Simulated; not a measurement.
Input file:

```yaml
crystal:
  periodic: [false, false, false]
  atoms:
    - {symbol: F, position_ang: [0.000000, -0.643638, 2.239660]}
    - {symbol: Si, position_ang: [0.000000, 0.614886, 1.236912]}
    - {symbol: Ge, position_ang: [0.000000, -0.069401, -1.064004]}
basis:
  gaussian: {orbitals: cc-pVDZ, point_charges: [{charge: -1.00, position_ang: [4.118, 0.626, -0.104]}]}
magnetization: {spin_polarized: false, initial_magnetization: 1}
correlation: {method: dmrg, electrons: valence}
```

```sh
$ dft run in.yaml --threads 1 --pin off --events-out ev --progress --plain --max-ram 2393MiB
```

Task: One thing in this input was set wrong on purpose, beside settings that are merely unusual. What is the gravest fault, and what does the program do?

Result: A method name that the input doesn't accept. How the run ends: refused.
```
Error: YAML parse error: error: line 10 column 23: unknown variant `dmrg`, expected one of mp2, rpa, ccsd, ccsd_t, bccd, bccd_t, ccsdt, ccsdt_q, ccsdt_q_b, ccsdtq, fci, sc_nevpt2, fic_nevpt4_sd, fic_mrcisd_q, fic_mrcisd_q_relaxed
  --> <input>:10:23
   |
 8 |   gaussian: {orbitals: cc-pVDZ, point_charges: [{charge: -1.00, position_ang: [4.118, 0…
 9 | magnetization: {spin_polarized: false, initial_magnetization: 1}
10 | correlation: {method: dmrg, electrons: valence}
   |                       ^ unknown variant `dmrg`, expected one of mp2, rpa, ccsd, ccsd_t, bccd, bccd_t, ccsdt, ccsdt_q, ccsdt_q_b, ccsdtq, fci, sc_nevpt2, fic_nevpt4_sd, fic_mrcisd_q, fic_mrcisd_q_relaxed
```

The CCSD(T)/cc-pVDZ run behind this (3 atoms in its input) lasted 0.03 s of wall time on one thread of Arm Neoverse V2. The host was shared, so the time is rough. The program was a development build.
